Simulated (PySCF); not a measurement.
These 3 structures share the formula C5H3Cl. Theory: PBE0-D3(BJ)/def2-SVP geometry optimisation, gas phase (PySCF 2.14.0). Energies are electronic, without zero-point or thermal terms, for one conformer each. No frequencies were run at this level. Point groups hold within 0.08 Å.

Question: Rank from lowest to highest electronic energy at this level (kcal/mol).
A. `C(C#C)(C#C)Cl`
B. `C1(Cl)[C@@H](C#C)C=1`
C. `C#CC#CCCl`

Answer: C (0.0), A (15.5), B (17.7).

As drawn, the highest has a three-membered ring and a C=C bond outside aromatic rings, which the lowest lacks. Neighbours under 2.5 kcal/mol apart (C#CC(Cl)C#C and C#C[C@H]1C=C1Cl) can change places with a better method, another conformer or zero-point energy.

| SMILES | E (Eh) | E rel (kcal/mol) | dipole (D) | point group | A, B, C (MHz) |
| --- | --- | --- | --- | --- | --- |
| C#CC#CCCl | -651.73075 | 0.0 | 1.58 | Cs | 15745, 966.8, 916.2 |
| C#CC(Cl)C#C | -651.70602 | 15.5 | 1.65 | Cs | 3043, 2785, 1526 |
| C#C[C@H]1C=C1Cl | -651.70253 | 17.7 | 0.92 | C1 | 6668, 1666, 1413 |

Run times: 3 timed runs behind this (PBE0-D3(BJ)/def2-SVP geometry optimisation; inputs of 9 atoms) took 14 to 29 s of wall time each, on one thread of Arm Neoverse V1 (where recorded). Some hosts were shared with other jobs, which can slow a run.
